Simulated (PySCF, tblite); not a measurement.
# CHO+: changes of charge

What do calculations give for the changes of charge of CHO+ (`C#[O+]`)?

Computed with tblite 0.8.0 and PySCF 2.14.0 and routines of our own; the level stands in each step. Atoms count from 0.

## (1) The starting structure

3 atoms, charge 1, multiplicity 1; geometry from: start built from the parent or by distance geometry.

## (2) Relaxing the molecule with GFN2-xTB

Job settings and geometry (Å):

```
{"job": {"kind": "relax", "xc": "GFN2-xTB", "basis": "xTB"}, "charge": 1, "multiplicity": 1}
C     -0.003900    -0.011900    -0.005300
O      1.097200    -0.007900    -0.023000
H     -1.070400     0.014800     0.003200
```

Launch:

```sh
$ OMP_NUM_THREADS=1 python redox_run.py task.json out
```

The driver reads the jobs from task.json and runs them one after another.

What it wrote:

```text
step      E/eV     max force
  0    -166.56797    2.473
  1    -166.40705    8.640
  2    -166.59019    0.265
  3    -166.59086    0.093
  4    -166.59115    0.074
  5    -166.59126    0.058
  6    -166.59135    0.027
  7    -166.59136    0.007
```

Along the way: (the energy doesn't fall at every step)

| step | energy from step 0 (eV) | largest force (eV/Å) |
| --- | --- | --- |
| 0 | 0.0000 | 2.4731 |
| 1 | 0.1609 | 8.6402 |
| 2 | -0.0222 | 0.2652 |
| 3 | -0.0229 | 0.0932 |
| 4 | -0.0232 | 0.0739 |
| 5 | -0.0233 | 0.0581 |
| 6 | -0.0234 | 0.0272 |
| 7 | -0.0234 | 0.0070 |

Distances of close pairs at the start and the end, largest changes first:

| bond | before (Å) | after (Å) | change (Å) |
| --- | --- | --- | --- |
| C0–H2 | 1.067 | 1.098 | +0.031 |
| C0–O1 | 1.101 | 1.091 | -0.011 |

The final coordinates are the input of the step that follows.

## (3) Vibrational analysis with GFN2-xTB

Job settings and geometry (Å):

```
{"job": {"kind": "ir", "xc": "GFN2-xTB", "basis": "xTB"}, "charge": 1, "multiplicity": 1}
C      0.010133    -0.001654    -0.008417
O      1.100620    -0.013317    -0.021534
H     -1.087790     0.009896     0.004844
```

What it wrote:

```text
mode    cm-1     km/mol
  1     857.9     60.78
  2     858.0     60.76
  3    2284.6    175.48
  4    2970.5    160.06
ZPE 41.696  H(298)-E 50.705  G(298)-E -9.335 kJ/mol  S 201.38 J/(mol K)
```

Which atoms move in the most intense modes:

| cm⁻¹ | km/mol | atoms |
| --- | --- | --- |
| 858 | 60.8 | H2 71 %, C0 24 % |
| 858 | 60.8 | H2 71 %, C0 24 % |
| 2285 | 175.5 | O1 39 %, C0 33 %, H2 28 % |
| 2970 | 160.1 | H2 68 %, C0 26 % |

## (4) Geometry optimisation at PBE0-D3(BJ)/def2-SVP

Job settings and geometry (Å):

```
{"job": {"xc": "PBE0", "basis": "def2-SVP", "d3": "d3bj", "grid": 1, "kind": "geom"}, "charge": 1, "multiplicity": 1}
C      0.010133    -0.001654    -0.008417
O      1.100620    -0.013317    -0.021534
H     -1.087790     0.009896     0.004844
```

What it wrote:

```text
step   0  E = -113.33228708  max force = 0.042362
step   1  E = -113.33293067  max force = 0.002220
step   2  E = -113.33293478  max force = 0.000398
optimisation converged
```

Wall time 0.89 s (1 thread of Intel Xeon Platinum 8375C at 2.90GHz, shared host).

The steps of the relaxation:

| step | energy from step 0 (eV) | largest force component (eV/Å) |
| --- | --- | --- |
| 0 | 0.0000 | 2.1783 |
| 1 | -0.0175 | 0.1142 |
| 2 | -0.0176 | 0.0205 |

Distances of close pairs at the start and the end, largest changes first:

| bond | before (Å) | after (Å) | change (Å) |
| --- | --- | --- | --- |
| C0–O1 | 1.091 | 1.104 | +0.014 |
| C0–H2 | 1.098 | 1.111 | +0.013 |

The next job starts from the end point, and lists it.

| at the end point | value |
| --- | --- |
| point group (found at 0.08 Å tolerance) | Cinfv |
| rotational constants (GHz, main isotopes) | 44.661, 44.661 |

## (5) Harmonic vibrations (CHO+): PBE0-D3(BJ)/def2-SVP

Job settings and geometry (Å):

```
{"job": {"xc": "PBE0", "basis": "def2-SVP", "d3": "d3bj", "grid": 2, "kind": "hessian"}, "charge": 1, "multiplicity": 1}
C      0.010289    -0.001595    -0.008279
O      1.114640    -0.013417    -0.021621
H     -1.100478     0.010286     0.005136
```

What it wrote:

```text
coarse grid: 2792 points
cycle   1  E = -113.2090036698  dE =  6.800e-01  |g| = 6.438e-01  |ddm| = 1.891e+00
cycle   2  E = -112.7561687213  dE =  4.528e-01  |g| = 1.681e+00  |ddm| = 1.319e+00
cycle   3  E = -113.3087304503  dE = -5.526e-01  |g| = 6.159e-02  |ddm| = 8.867e-01
cycle   4  E = -113.3095289143  dE = -7.985e-04  |g| = 1.593e-02  |ddm| = 6.668e-02
cycle   5  E = -113.3095794559  dE = -5.054e-05  |g| = 1.143e-03  |ddm| = 1.125e-02
cycle   6  E = -113.3095797361  dE = -2.802e-07  |g| = 3.012e-04  |ddm| = 1.184e-03
final grid: 27792 points
cycle   7  E = -113.3329111799  dE =  1.401e-05  |g| = 1.178e-02  |ddm| = 1.248e-02
cycle   8  E = -113.3327932335  dE =  1.179e-04  |g| = 2.779e-02  |ddm| = 2.025e-02
cycle   9  E = -113.3329370286  dE = -1.438e-04  |g| = 9.264e-05  |ddm| = 1.430e-02
cycle  10  E = -113.3329370301  dE = -1.526e-09  |g| = 4.802e-05  |ddm| = 9.611e-05
cycle  11  E = -113.3329370305  dE = -4.291e-10  |g| = 8.562e-06  |ddm| = 3.346e-05
cycle  12  E = -113.3329370305  dE = -1.589e-11  |g| = 2.765e-07  |ddm| = 5.838e-06
converged SCF energy = -113.3329370305

mode    cm-1
  1     854.5
  2     854.5
  3    2312.2
  4    3246.4
ZPE 43.469  H(298)-E 52.482  G(298)-E -7.625 kJ/mol  S 201.60 J/(mol K)
```

It took 2.7 s on 1 thread of Intel Xeon Platinum 8375C at 2.90GHz, shared host.

Zero-point energy 43.47 kJ/mol (xTB gave 41.70).

## (6) Single point (CHO+): M06-2X/ma-def2-TZVP

Geometry: PBE0-D3(BJ)/def2-SVP.

Job settings and geometry (Å):

```
{"job": {"kind": "sp", "xc": "M06-2X", "basis": "ma-def2-TZVP", "grid": 3}, "charge": 1, "multiplicity": 1}
C      0.010289    -0.001595    -0.008279
O      1.114640    -0.013417    -0.021621
H     -1.100478     0.010286     0.005136
```

What it wrote:

```text
coarse grid: 12832 points
cycle   1  E = -113.4336472442  dE =  7.245e-01  |g| = 6.737e-01  |ddm| = 1.338e+00
cycle   2  E = -113.2418906459  dE =  1.918e-01  |g| = 1.321e+00  |ddm| = 8.615e-01
cycle   3  E = -113.5495657466  dE = -3.077e-01  |g| = 7.719e-02  |ddm| = 5.181e-01
cycle   4  E = -113.5505032993  dE = -9.376e-04  |g| = 2.252e-02  |ddm| = 5.298e-02
cycle   5  E = -113.5505897633  dE = -8.646e-05  |g| = 3.240e-03  |ddm| = 1.302e-02
cycle   6  E = -113.5505920223  dE = -2.259e-06  |g| = 5.804e-04  |ddm| = 2.506e-03
final grid: 38008 points
cycle   7  E = -113.5506582114  dE = -1.451e-06  |g| = 1.829e-03  |ddm| = 5.580e-03
cycle   8  E = -113.5506570394  dE =  1.172e-06  |g| = 3.234e-03  |ddm| = 1.858e-03
cycle   9  E = -113.5506587932  dE = -1.754e-06  |g| = 4.144e-05  |ddm| = 1.226e-03
cycle  10  E = -113.5506587937  dE = -5.041e-10  |g| = 2.117e-05  |ddm| = 3.825e-05
converged SCF energy = -113.5506587937
```

Wall time 1.1 s (1 thread of Intel Xeon Platinum 8375C at 2.90GHz, shared host).

## (7) Single point (CHO radical): M06-2X/ma-def2-TZVP

Geometry: PBE0-D3(BJ)/def2-SVP, that of another charge or spin state.

Job settings and geometry (Å):

```
{"job": {"kind": "sp", "xc": "M06-2X", "basis": "ma-def2-TZVP", "grid": 3}, "charge": 0, "multiplicity": 2}
C      0.010289    -0.001595    -0.008279
O      1.114640    -0.013417    -0.021621
H     -1.100478     0.010286     0.005136
```

What it wrote:

```text
final grid: 38008 points
cycle   1  E = -113.7848736199  dE = -2.334e-02  |g| = 1.901e-01  |ddm| = 4.495e-01
cycle   2  E = -113.7919835415  dE = -7.110e-03  |g| = 1.476e-01  |ddm| = 2.904e-01
cycle   3  E = -113.7995693418  dE = -7.586e-03  |g| = 2.932e-02  |ddm| = 9.498e-02
cycle   4  E = -113.7998797541  dE = -3.104e-04  |g| = 3.747e-03  |ddm| = 1.424e-02
cycle   5  E = -113.7998948228  dE = -1.507e-05  |g| = 9.774e-04  |ddm| = 1.066e-02
cycle   6  E = -113.7998969409  dE = -2.118e-06  |g| = 3.581e-04  |ddm| = 3.760e-03
cycle   7  E = -113.7998972619  dE = -3.210e-07  |g| = 1.464e-04  |ddm| = 9.234e-04
cycle   8  E = -113.7998973180  dE = -5.604e-08  |g| = 5.042e-05  |ddm| = 3.260e-04
cycle   9  E = -113.7998973254  dE = -7.471e-09  |g| = 1.010e-05  |ddm| = 1.396e-04
converged SCF energy = -113.7998973254
```

It took 2.2 s on 1 thread of Intel Xeon Platinum 8375C at 2.90GHz, shared host.

## (8) Relaxing the molecule with GFN2-xTB

This step treats CHO radical, labelled `[CH]=O` (the label fixes atoms and charge, not where charge and spin sit).

Job settings and geometry (Å):

```
{"job": {"kind": "relax", "xc": "GFN2-xTB", "basis": "xTB"}, "charge": 0, "multiplicity": 2}
C      0.026500    -0.007700    -0.013600
O      1.103900    -0.004800    -0.044600
H     -1.083000     0.002700     0.008300
```

What it wrote:

```text
step      E/eV     max force
  0    -178.01279   18.718
  1    -176.20899   22.136
  2    -178.45514    7.585
  3    -178.61994   10.018
  4    -178.88879    2.362
  5    -178.92239    0.676
  6    -178.92802    0.308
  7    -178.92847    0.116
  8    -178.92857    0.047
  9    -178.92864    0.076
 10    -178.93147    1.000
 11    -178.92824    0.048
 12    -178.92824    0.027
 13    -178.92824    0.031
 14    -178.92824    0.025
 15    -178.92824    0.030
 16    -178.92824    0.029
 17    -178.92824    0.038
 18    -178.92823    0.059
 19    -178.92813    0.276
 20    -178.92825    0.047
 21    -178.92825    0.011
 22    -178.92825    0.000
 23    -179.01508    1.400
 24    -179.07349    1.511
 25    -179.38165    3.514
 26    -179.42568    1.449
 27    -179.45687    0.601
 28    -179.46301    0.161
 29    -179.46329    0.024
 30    -179.46331    0.000
```

Step by step: (the energy doesn't fall at every step)

| step | energy from step 0 (eV) | largest force (eV/Å) |
| --- | --- | --- |
| 0 | 0.0000 | 18.7183 |
| 1 | 1.8038 | 22.1362 |
| 2 | -0.4424 | 7.5852 |
| 3 | -0.6072 | 10.0179 |
| 4 | -0.8760 | 2.3618 |
| 5 | -0.9096 | 0.6761 |
| 6 | -0.9152 | 0.3078 |
| 7 | -0.9157 | 0.1163 |
| 8 | -0.9158 | 0.0468 |
| 9 | -0.9159 | 0.0761 |
| 10 | -0.9187 | 0.9997 |
| 11 | -0.9154 | 0.0484 |
| 12 | -0.9154 | 0.0270 |
| 13 | -0.9154 | 0.0311 |
| 14 | -0.9154 | 0.0250 |
| 15 | -0.9154 | 0.0301 |
| 16 | -0.9154 | 0.0291 |
| 17 | -0.9154 | 0.0382 |
| 18 | -0.9154 | 0.0585 |
| 19 | -0.9153 | 0.2761 |
| 20 | -0.9155 | 0.0467 |
| 21 | -0.9155 | 0.0111 |
| 22 | -0.9155 | 0.0000 |
| 23 | -1.0023 | 1.3998 |
| 24 | -1.0607 | 1.5109 |
| 25 | -1.3689 | 3.5145 |
| 26 | -1.4129 | 1.4489 |
| 27 | -1.4441 | 0.6013 |
| 28 | -1.4502 | 0.1607 |
| 29 | -1.4505 | 0.0240 |
| 30 | -1.4505 | 0.0000 |

Distances of close pairs at the start and the end, largest changes first:

| bond | before (Å) | after (Å) | change (Å) |
| --- | --- | --- | --- |
| C0–O1 | 1.078 | 1.180 | +0.102 |
| C0–H2 | 1.110 | 1.098 | -0.012 |

The end geometry stands in the next job.

## (9) Vibrational analysis with GFN2-xTB

Job settings and geometry (Å):

```
{"job": {"kind": "ir", "xc": "GFN2-xTB", "basis": "xTB"}, "charge": 0, "multiplicity": 2}
C     -0.061398     0.123917    -0.236407
O      1.066744    -0.062375     0.055321
H     -0.953504    -0.182924     0.325859
```

What it wrote:

```text
mode    cm-1     km/mol
  1    1045.9     35.39
  2    1948.0     76.81
  3    2754.8     51.09
ZPE 34.384  H(298)-E 44.383  G(298)-E -22.389 kJ/mol  S 223.96 J/(mol K)
```

The strongest bands and the atoms that carry them (share of the mass-weighted mode):

| cm⁻¹ | km/mol | atoms |
| --- | --- | --- |
| 1046 | 35.4 | H2 78 %, C0 15 % |
| 1948 | 76.8 | C0 56 %, O1 43 % |
| 2755 | 51.1 | H2 93 % |

## (10) Optimising the geometry at PBE0-D3(BJ)/def2-SVP

This step treats CHO radical, labelled `[CH]=O` (the label fixes atoms and charge, not where charge and spin sit).

Job settings and geometry (Å):

```
{"job": {"xc": "PBE0", "basis": "def2-SVP", "d3": "d3bj", "grid": 1, "kind": "geom"}, "charge": 0, "multiplicity": 2}
C     -0.061398     0.123917    -0.236407
O      1.066744    -0.062375     0.055321
H     -0.953504    -0.182924     0.325859
```

What it wrote:

```text
step   0  E = -113.63690461  max force = 0.027373
step   1  E = -113.63769717  max force = 0.004526
step   2  E = -113.63768229  max force = 0.009519
step   3  E = -113.63775263  max force = 0.003042
step   4  E = -113.63775116  max force = 0.002328
step   5  E = -113.63776778  max force = 0.000217
step   6  E = -113.63776816  max force = 0.000082
optimisation converged
```

Wall time 2.6 s (1 thread of Intel Xeon Platinum 8375C at 2.90GHz, shared host).

Relaxation path:

| step | energy from step 0 (eV) | largest force component (eV/Å) |
| --- | --- | --- |
| 0 | 0.0000 | 1.4076 |
| 1 | -0.0216 | 0.2327 |
| 2 | -0.0212 | 0.4895 |
| 3 | -0.0231 | 0.1564 |
| 4 | -0.0230 | 0.1197 |
| 5 | -0.0235 | 0.0112 |
| 6 | -0.0235 | 0.0042 |

Close pairs (by a distance rule), those that changed most:

| bond | before (Å) | after (Å) | change (Å) |
| --- | --- | --- | --- |
| C0–H2 | 1.098 | 1.135 | +0.037 |
| C0–O1 | 1.180 | 1.172 | -0.008 |

The next job starts from the end point, and lists it.

| at the end point | value |
| --- | --- |
| point group (found at 0.08 Å tolerance) | Cs |
| rotational constants (GHz, main isotopes) | 713.3, 44.939, 42.275 |
| dipole moment (D) | 1.57 |
| ⟨S²⟩ | 0.753 |

## (11) Harmonic vibrations (CHO radical, [CH]=O): PBE0-D3(BJ)/def2-SVP

Job settings and geometry (Å):

```
{"job": {"xc": "PBE0", "basis": "def2-SVP", "d3": "d3bj", "grid": 2, "kind": "hessian"}, "charge": 0, "multiplicity": 2}
C      0.023262     0.090331    -0.284425
O      1.013611     0.068048     0.342370
H     -0.984629    -0.278784     0.084515
```

What it wrote:

```text
coarse grid: 2792 points
cycle   1  E = -113.5348318653  dE =  2.156e-01  |g| = 4.412e-01  |ddm| = 1.426e+00
cycle   2  E = -113.1559718128  dE =  3.789e-01  |g| = 1.065e+00  |ddm| = 9.786e-01
cycle   3  E = -113.6151404099  dE = -4.592e-01  |g| = 2.437e-02  |ddm| = 7.293e-01
cycle   4  E = -113.6154461311  dE = -3.057e-04  |g| = 1.059e-02  |ddm| = 5.246e-02
cycle   5  E = -113.6155098555  dE = -6.372e-05  |g| = 2.893e-03  |ddm| = 1.373e-02
cycle   6  E = -113.6155147781  dE = -4.923e-06  |g| = 4.725e-04  |ddm| = 5.322e-03
final grid: 27792 points
cycle   7  E = -113.6377800635  dE =  3.177e-06  |g| = 5.363e-03  |ddm| = 6.767e-03
cycle   8  E = -113.6377368973  dE =  4.317e-05  |g| = 1.185e-02  |ddm| = 9.921e-03
cycle   9  E = -113.6377912174  dE = -5.432e-05  |g| = 9.708e-05  |ddm| = 6.966e-03
cycle  10  E = -113.6377912286  dE = -1.114e-08  |g| = 5.930e-05  |ddm| = 1.752e-04
cycle  11  E = -113.6377912320  dE = -3.406e-09  |g| = 2.559e-05  |ddm| = 1.015e-04
cycle  12  E = -113.6377912327  dE = -7.604e-10  |g| = 5.478e-06  |ddm| = 5.076e-05
cycle  13  E = -113.6377912328  dE = -6.983e-11  |g| = 2.435e-06  |ddm| = 1.579e-05
converged SCF energy = -113.6377912328

mode    cm-1
  1    1117.5
  2    2010.4
  3    2697.3
ZPE 34.842  H(298)-E 44.821  G(298)-E -22.063 kJ/mol  S 224.33 J/(mol K)
```

Run time: 4.8 s. Hardware: 1 thread of Intel Xeon Platinum 8375C at 2.90GHz, shared host; peak memory 0.44 GiB.

Zero-point energy 34.84 kJ/mol (xTB gave 34.38).

## (12) Single point (CHO+): M06-2X/ma-def2-TZVP

Geometry: PBE0-D3(BJ)/def2-SVP, that of another charge or spin state.

Job settings and geometry (Å):

```
{"job": {"kind": "sp", "xc": "M06-2X", "basis": "ma-def2-TZVP", "grid": 3}, "charge": 1, "multiplicity": 1}
C      0.023262     0.090331    -0.284425
O      1.013611     0.068048     0.342370
H     -0.984629    -0.278784     0.084515
```

What it wrote:

```text
coarse grid: 12832 points
cycle   1  E = -113.3551483083  dE =  6.434e-01  |g| = 7.279e-01  |ddm| = 1.257e+00
cycle   2  E = -112.9240981925  dE =  4.311e-01  |g| = 1.757e+00  |ddm| = 1.046e+00
cycle   3  E = -113.4970395169  dE = -5.729e-01  |g| = 9.599e-02  |ddm| = 6.708e-01
cycle   4  E = -113.4985286811  dE = -1.489e-03  |g| = 3.729e-02  |ddm| = 6.478e-02
cycle   5  E = -113.4987632290  dE = -2.345e-04  |g| = 7.458e-03  |ddm| = 1.637e-02
cycle   6  E = -113.4987757472  dE = -1.252e-05  |g| = 1.454e-03  |ddm| = 4.766e-03
cycle   7  E = -113.4987764237  dE = -6.765e-07  |g| = 3.357e-04  |ddm| = 1.262e-03
final grid: 38008 points
cycle   8  E = -113.4989103933  dE = -3.378e-06  |g| = 1.058e-03  |ddm| = 4.289e-03
cycle   9  E = -113.4989099947  dE =  3.986e-07  |g| = 1.931e-03  |ddm| = 1.138e-03
cycle  10  E = -113.4989106413  dE = -6.466e-07  |g| = 1.467e-04  |ddm| = 7.705e-04
cycle  11  E = -113.4989106497  dE = -8.377e-09  |g| = 4.192e-05  |ddm| = 1.433e-04
converged SCF energy = -113.4989106497
```

It took 1.1 s on 1 thread of Intel Xeon Platinum 8375C at 2.90GHz, shared host; peak memory 0.44 GiB.

## (13) Single point (CHO radical, [CH]=O): M06-2X/ma-def2-TZVP

Geometry: PBE0-D3(BJ)/def2-SVP.

Job settings and geometry (Å):

```
{"job": {"kind": "sp", "xc": "M06-2X", "basis": "ma-def2-TZVP", "grid": 3}, "charge": 0, "multiplicity": 2}
C      0.023262     0.090331    -0.284425
O      1.013611     0.068048     0.342370
H     -0.984629    -0.278784     0.084515
```

What it wrote:

```text
final grid: 38008 points
cycle   1  E = -113.8390066778  dE = -2.545e-02  |g| = 1.677e-01  |ddm| = 3.707e-01
cycle   2  E = -113.8452514901  dE = -6.245e-03  |g| = 1.217e-01  |ddm| = 2.245e-01
cycle   3  E = -113.8502445649  dE = -4.993e-03  |g| = 3.178e-02  |ddm| = 7.385e-02
cycle   4  E = -113.8506232055  dE = -3.786e-04  |g| = 3.687e-03  |ddm| = 1.508e-02
cycle   5  E = -113.8506398999  dE = -1.669e-05  |g| = 1.166e-03  |ddm| = 7.845e-03
cycle   6  E = -113.8506434454  dE = -3.546e-06  |g| = 5.618e-04  |ddm| = 2.934e-03
cycle   7  E = -113.8506446477  dE = -1.202e-06  |g| = 2.107e-04  |ddm| = 1.715e-03
cycle   8  E = -113.8506447771  dE = -1.294e-07  |g| = 5.177e-05  |ddm| = 6.067e-04
cycle   9  E = -113.8506447851  dE = -7.985e-09  |g| = 1.864e-05  |ddm| = 1.376e-04
converged SCF energy = -113.8506447851
```

It took 2.2 s on 1 thread of Intel Xeon Platinum 8375C at 2.90GHz, shared host; peak memory 0.44 GiB.

## (14) Changes of charge: M06-2X/ma-def2-TZVP

This step combines the energies above: geometries from PBE0-D3(BJ)/def2-SVP, zero-point and thermal terms from PBE0-D3(BJ)/def2-SVP.

Job settings and geometry (Å):

```
{"job": {"kind": "rx", "dirs": [-1], "geom": {"xc": "PBE0", "basis": "def2-SVP", "d3": "d3bj", "grid": 1}, "hess": 1, "level": {"xc": "M06-2X", "basis": "ma-def2-TZVP", "grid": 3}}, "charge": 1, "multiplicity": 1}
C      0.010289    -0.001595    -0.008279
O      1.114640    -0.013417    -0.021621
H     -1.100478     0.010286     0.005136
```

Output (the driver's rows laid out field by field):

```text
ionisation and electron attachment, M06-2X/ma-def2-TZVP // PBE0-D3(BJ)/def2-SVP

row 1
  change                  reduction
  charge                  0
  multiplicity            2
  vertical_ev             6.7821
  vertical_s2             0.753
  formula                 CHO
  smiles                  [CH]=O
  kept                    yes
  pieces                  1
  point_group             Cs
  adiabatic_electronic_ev 8.163
  adiabatic_ev            8.2524
  free_energy_ev          8.3127
  s2                      0.754
  bonds_moved             0 1 1.104 1.172; 0 2 1.111 1.135
  spin_on                 0 C 0.601; 1 O 0.283; 2 H 0.116
  charge_moved            0 C -0.457; 1 O -0.33; 2 H -0.213
  vertical_back_ev        9.5712
  relaxation_parent_ev    1.4081
  relaxation_ion_ev       1.3809
  reorganisation_ev       2.789
```

Energy taken up on oxidation, or given off on reduction (eV; adiabatic with zero-point energy):

| change | product | vertical | adiabatic | free energy | reorganisation | ⟨S²⟩ |
| --- | --- | --- | --- | --- | --- | --- |
| reduction (multiplicity 2) | [CH]=O | 6.78 | 8.25 | 8.31 | 2.79 | 0.75 |

On reduction to multiplicity 2 charge changes most on C0 (-0.46 e), O1 (-0.33 e), H2 (-0.21 e); the spin sits on C0 (0.60), O1 (0.28), H2 (0.12); the bond C0–O1 goes from 1.104 to 1.172 Å.

## (15) Single point (CHO+): wavefunction

Geometry: PBE0-D3(BJ)/def2-SVP.

Job settings and geometry (Å):

```
{"job": {"kind": "sp", "xc": "CCSD(T)", "basis": "aug-cc-pVTZ", "grid": 2}, "charge": 1, "multiplicity": 1}
C      0.010289    -0.001595    -0.008279
O      1.114640    -0.013417    -0.021621
H     -1.100478     0.010286     0.005136
```

With the program's defaults for keys left out, this is: wavefunction single point, frozen core, gas phase.

What it wrote:

```text
final grid: 27792 points
cycle   1  E = -112.8807472017  dE =  7.016e-01  |g| = 6.908e-01  |ddm| = 3.219e+00
cycle   2  E = -112.9534090494  dE = -7.266e-02  |g| = 5.791e-01  |ddm| = 1.496e+00
cycle   3  E = -113.0097309448  dE = -5.632e-02  |g| = 8.292e-02  |ddm| = 6.449e-01
cycle   4  E = -113.0110060991  dE = -1.275e-03  |g| = 1.696e-02  |ddm| = 1.125e-01
cycle   5  E = -113.0111080212  dE = -1.019e-04  |g| = 3.566e-03  |ddm| = 3.891e-02
cycle   6  E = -113.0111136394  dE = -5.618e-06  |g| = 9.914e-04  |ddm| = 1.009e-02
cycle   7  E = -113.0111139541  dE = -3.147e-07  |g| = 1.310e-04  |ddm| = 2.362e-03
cycle   8  E = -113.0111139588  dE = -4.678e-09  |g| = 9.770e-06  |ddm| = 2.794e-04
converged SCF energy = -113.0111139588
E(HF, exact integrals) = -113.0112020144
E(MP2) = -113.3796001417
E(CCSD) = -113.3796745126
E(CCSD(T)) = -113.3970920662
T1 diagnostic = 0.0185
```

It took 14 s on 1 thread of Intel Xeon Platinum 8375C at 2.90GHz, shared host; peak memory 1.1 GiB.

## (16) Single point (CHO radical): wavefunction

Geometry: PBE0-D3(BJ)/def2-SVP, that of another charge or spin state.

Job settings and geometry (Å):

```
{"job": {"kind": "sp", "xc": "CCSD(T)", "basis": "aug-cc-pVTZ", "grid": 2}, "charge": 0, "multiplicity": 2}
C      0.010289    -0.001595    -0.008279
O      1.114640    -0.013417    -0.021621
H     -1.100478     0.010286     0.005136
```

Method: wavefunction single point, frozen core, gas phase.

What it wrote:

```text
final grid: 27792 points
cycle   1  E = -113.2387258069  dE = -2.558e-02  |g| = 7.407e-02  |ddm| = 4.148e-01
cycle   2  E = -113.2429914132  dE = -4.266e-03  |g| = 3.526e-02  |ddm| = 1.990e-01
cycle   3  E = -113.2440853233  dE = -1.094e-03  |g| = 1.779e-02  |ddm| = 6.687e-02
cycle   4  E = -113.2449850914  dE = -8.998e-04  |g| = 6.450e-03  |ddm| = 1.192e-01
cycle   5  E = -113.2450525582  dE = -6.747e-05  |g| = 4.019e-03  |ddm| = 2.152e-02
cycle   6  E = -113.2450872901  dE = -3.473e-05  |g| = 1.759e-03  |ddm| = 1.909e-02
cycle   7  E = -113.2450955617  dE = -8.272e-06  |g| = 1.156e-03  |ddm| = 6.967e-03
cycle   8  E = -113.2451009058  dE = -5.344e-06  |g| = 7.130e-04  |ddm| = 5.725e-03
cycle   9  E = -113.2451038551  dE = -2.949e-06  |g| = 3.324e-04  |ddm| = 5.508e-03
cycle  10  E = -113.2451043927  dE = -5.377e-07  |g| = 1.372e-04  |ddm| = 2.450e-03
cycle  11  E = -113.2451044610  dE = -6.831e-08  |g| = 4.439e-05  |ddm| = 9.359e-04
cycle  12  E = -113.2451044663  dE = -5.293e-09  |g| = 1.704e-05  |ddm| = 1.909e-04
converged SCF energy = -113.2451044663
E(HF, exact integrals) = -113.2451756603
E(MP2) = -113.6121148021
E(CCSD) = -113.6206184079
E(CCSD(T)) = -113.6365701200
T1 diagnostic = 0.0251
```

It took 87 s on 1 thread of Intel Xeon Platinum 8375C at 2.90GHz, shared host; peak memory 7.5 GiB.

[end of part 1 of 2]
